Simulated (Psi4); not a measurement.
**wB97M-V/6-311+G(d,p) run of CH2F2O (SMILES OC(F)F)**

What is the vertical electron affinity of CH2F2O at wB97M-V/6-311+G**? 

Program for the calculation: Psi4 1.11.

2 further runs of the same task are left out: 1 that didn't finish, 1 set aside as unsound or not needed.

## (1) Starting point

The species is CH2F2O (6 atoms), meant as a singlet with charge 0. As SMILES, `OC(F)F`. The coordinates come from a PBE0-D4/def2-TZVP relaxation. This is one conformer, not always the lowest.

Bond lengths: O1–C2 1.346 Å, C2–F3 1.355 Å, C2–F4 1.355 Å, O1–H5 0.966 Å, C2–H6 1.091 Å. Angles: O1–C2–F3 111.4°, O1–C2–F4 111.4°, F3–C2–F4 105.7°, O1–C2–H6 109.4°, F3–C2–H6 109.4°, F4–C2–H6 109.4°, C2–O1–H5 108.8°.

## (2) A single-point energy at wB97M-V/6-311+G(d,p)

job.py

```python
import psi4

psi4.set_memory(1600000000)
psi4.set_num_threads(1)
psi4.core.set_output_file('ch2f2o.out', False)

m = psi4.geometry("""
0 1
O
C 1 1.346051
F 2 1.35548 1 111.41958
F 2 1.355423 1 111.41946 3 -117.75893
H 1 0.96556 2 108.83707 4 -58.88247
H 2 1.09055 1 109.40301 5 179.99593
units angstrom
symmetry c1
""")

options = {'basis': '6-311+G**', 'puream': True, 'e_convergence': 1e-09, 'd_convergence': 1e-08, 'scf_type': 'pk', 'dft_radial_points': 99, 'dft_spherical_points': 590}
psi4.set_options(options)

energy_value, wavefunction = psi4.energy("wb97m-v", return_wfn=True)
print('E =', round(energy_value, 9))
```

Started as:

```sh
python job.py
```

ch2f2o.out:

```text
[...]
  Running in c1 symmetry.
[...]
  Nuclear repulsion =  134.988384630470676
[...]
  Multiplicity = 1
[...]
  Nalpha       = 17
  Nbeta        = 17
[...]
    Number of basis functions: 100
[...]
   @RKS iter   1:  -314.11629683462201   -3.53518e-01   6.20737e-03 DIIS/ADIIS
[...]
   @RKS iter  11:  -314.24403515148686   -2.89901e-12   3.36056e-09 DIIS
[...]
    Orbital Energies [Eh]
    ---------------------
    Doubly Occupied:
       1A    -24.929702     2A    -24.929687     3A    -19.389911
       4A    -10.569176     5A     -1.422862     6A     -1.353131
       7A     -1.222940     8A     -0.841050     9A     -0.726133
      10A     -0.690273    11A     -0.688510    12A     -0.592125
      13A     -0.563191    14A     -0.531988    15A     -0.517740
      16A     -0.502265    17A     -0.467395
[...]
  @RKS Final Energy:  -314.24403515148686
   => Energetics <=
    Nuclear Repulsion Energy =            134.9883846304706765
    One-Electron Energy =                -702.3124747721637959
    Two-Electron Energy =                 278.9497270432962637
    DFT Exchange-Correlation Energy =     -26.0088271462862153
    Empirical Dispersion Energy =           0.0000000000000000
    VV10 Nonlocal Energy =                  0.1391550931961441
    Total Energy =                       -314.2440351514868553
[...]
 Multipole Moments:
 ------------------------------------------------------------------------------------
     Multipole            Electronic (a.u.)      Nuclear  (a.u.)        Total (a.u.)
 ------------------------------------------------------------------------------------
 L = 1.  Multiply by 2.5417464519 to convert [e a0] to [Debye]
 Dipole X            :         -1.0957771            1.1433181            0.0475410
 Dipole Y            :         -0.6614554            0.6902281            0.0287727
 Dipole Z            :          1.8551778           -2.1553135           -0.3001357
 Magnitude           :                                                    0.3052367
[...]
```

Standard output:

```text
E = -314.244035151
```

Run time: 2.3 min. Hardware: 1 thread of Intel Xeon Platinum 8259CL at 2.50GHz (Skylake/Cascade Lake), shared host; peak memory 0.87 GiB.

## (3) The doublet anion, same level

ch2f2o.xyz

```xyz
6
CH2F2O
O      0.095100     0.985600    -0.438500
C      0.060600    -0.137800     0.302200
F      0.876300    -1.092500    -0.208200
F     -1.179700    -0.684300     0.315100
H     -0.176600     0.772900    -1.340300
H      0.366200     0.092100     1.323500
```

ch2f2o_ase.py

```python
import numpy as np
from ase.calculators.psi4 import Psi4
from ase.io import read

atoms = read('ch2f2o.xyz')
calc = Psi4(atoms=atoms, method='wb97m-v', basis='6-311+G**', memory='1600MB', num_threads=1, charge=-1, multiplicity=2, label='calc', reference='uks')
calc.psi4.set_options({'puream': True, 'e_convergence': 1e-09, 'd_convergence': 1e-08, 'scf_type': 'pk', 'dft_radial_points': 99, 'dft_spherical_points': 590, 'maxiter': 200})
atoms.calc = calc

print(f'energy: {atoms.get_potential_energy():.6f} eV')
```

Started as:

```sh
python ch2f2o_ase.py
```

calc.dat:

```text
[...]
  Running in c1 symmetry.
[...]
  Nuclear repulsion =  134.988354426899463
[...]
  Multiplicity = 2
[...]
  Nalpha       = 18
  Nbeta        = 17
[...]
    Number of basis functions: 100
[...]
   @UKS iter   1:  -313.99056067634689   -2.27783e-01   7.01914e-03 DIIS/ADIIS
[...]
   @UKS iter  20:  -314.18157647078658   -1.81331e-11   4.99052e-09 DIIS
[...]
   @S^2 Observed:                7.502519396E-01
[...]
    Orbital Energies [Eh]
    ---------------------
    Alpha Occupied:
       1A    -24.755265     2A    -24.755250     3A    -19.187713
       4A    -10.389015     5A     -1.247290     6A     -1.179359
       7A     -1.026217     8A     -0.659998     9A     -0.545435
      10A     -0.516165    11A     -0.506188    12A     -0.413573
      13A     -0.388945    14A     -0.359236    15A     -0.329341
      16A     -0.328084    17A     -0.273861    18A      0.069355
    Alpha Virtual:
      19A      0.177898    20A      0.206186    21A      0.210695
      22A      0.318761    23A      0.350238    24A      0.373473
      25A      0.376357    26A      0.388708    27A      0.415100
[...]
  @UKS Final Energy:  -314.18157647078658
   => Energetics <=
    Nuclear Repulsion Energy =            134.9883544268994626
    One-Electron Energy =                -708.4177850563831953
    Two-Electron Energy =                 285.1506975854263715
    DFT Exchange-Correlation Energy =     -26.0438106382552768
    Empirical Dispersion Energy =           0.0000000000000000
    VV10 Nonlocal Energy =                  0.1409672115260074
    Total Energy =                       -314.1815764707865810
[...]
 Multipole Moments:
 ------------------------------------------------------------------------------------
     Multipole            Electronic (a.u.)      Nuclear  (a.u.)        Total (a.u.)
 ------------------------------------------------------------------------------------
 L = 1.  Multiply by 2.5417464519 to convert [e a0] to [Debye]
 Dipole X            :         -0.3659906            0.4640744            0.0980837
 Dipole Y            :         -3.8176738            2.4898762           -1.3277976
 Dipole Z            :          1.5399894           -0.1188417            1.4211477
 Magnitude           :                                                    1.9473900
[...]
```

The script printed:

```text
energy: -8549.316159 eV
```

Wall time 4.6 min (1 thread of Intel Xeon Platinum 8259CL at 2.50GHz (Skylake/Cascade Lake), shared host); peak memory 0.88 GiB.

## (4) Summary of results

Level: wB97M-V/6-311+G**.

| quantity | value |
| --- | --- |
| singlet CH2F2O: total energy | -314.24404 Eh |
| singlet CH2F2O: dipole moment | 0.78 D |
| singlet CH2F2O: HOMO energy | -12.72 eV |
| singlet CH2F2O: LUMO energy | 1.16 eV |
| singlet CH2F2O: HOMO–LUMO gap | 13.88 eV |
| doublet anion: total energy | -314.18158 Eh |
| doublet anion: HOMO energy (highest over α and β) | 1.89 eV |
| doublet anion: LUMO energy (lowest over α and β) | 4.84 eV |
| doublet anion: ⟨S²⟩ | 0.750 |
| vertical electron affinity (to the doublet anion) | -1.700 eV |

The anion lies 1.70 eV (164 kJ/mol) above the neutral: the electron isn't bound at this level, and such a value depends on the basis. The HOMO (doublet anion) lies at positive energy, 1.89 eV; only total energies tell whether the electron is bound.
